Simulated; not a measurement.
Input file for the program: R-wB97X-V/def2-TZVPPD on SiH4 (SMILES [SiH4]) with ghost functions, monomers drawn apart or pushed together. Files ending in .json are basis or fitting sets from the Basis Set Exchange.

Input:
```yaml
crystal:
  periodic: [false, false, false]
  atoms:
    - {symbol: Si, position_ang: [-0.22715473, -0.01711905, 0.00445102]}
    - {symbol: H, position_ang: [-0.54673780, 1.34543988, 0.48454813]}
    - {symbol: H, position_ang: [-1.15566798, -0.98985786, 0.62142424]}
    - {symbol: H, position_ang: [1.16441058, -0.35825056, 0.37385341]}
    - {symbol: H, position_ang: [-0.37105497, -0.06596733, -1.46884053]}
basis:
  gaussian:
    orbitals: def2-TZVPPD.json
    ghost_atoms:
      - {symbol: P, position_ang: [0.32626845, 0.17187400, 5.73754935]}
      - {symbol: H, position_ang: [1.03265717, 1.03623192, 4.86274470]}
      - {symbol: H, position_ang: [0.62034964, -0.98315066, 4.96873794]}
      - {symbol: H, position_ang: [-0.91486728, 0.39104164, 5.08729738]}
hamiltonian:
  xc: {name: wB97X-V}
scf: {lower_state_search: off}
```

The log:

```
WARN dft: RAYON_NUM_THREADS=1 ignored (pool sized by the plan → 1); use --threads N
Functional definition: wB97X-V
these checks for a lower state are left out or cut short: stability, starts, cluster_reference, orbital_swaps, neighbouring_geometries, increment
integrals: 0.14 GiB planned
1018 factors; their error is unknown
integrals: 0.18 GiB planned
312 factors; integrals over basis functions are off by at most 3.6e-5 eV
mean field: 1.07 GiB planned
mean field evaluation 1: about -7941.1999 eV, gradient 5.9e0 eV
mean field evaluation 2: about -7941.3619 eV, gradient 1.4e0 eV
mean field evaluation 4: about -7941.3791 eV, gradient 2.6e-1 eV
mean field evaluation 8: about -7941.3838 eV, gradient 4.1e-3 eV
mean field -7941.38383427 eV, -291.8404730462 hartree, gradient 6.6e-6 eV, S^2 0.000000; 0 other end points of the search recorded, 0 dependent functions left out
reference -7941.38383247 eV, -291.8404729801 hartree; 9, 9 occupied and 206, 206 virtual orbitals, 1018 factors
Total energy: -7941.38383247 eV, -291.8404729801 hartree
Checks for a lower state left out: stability, starts, cluster_reference, orbital_swaps, neighbouring_geometries, increment
```

The run converged.

Cost: around 4 core-seconds (rough).
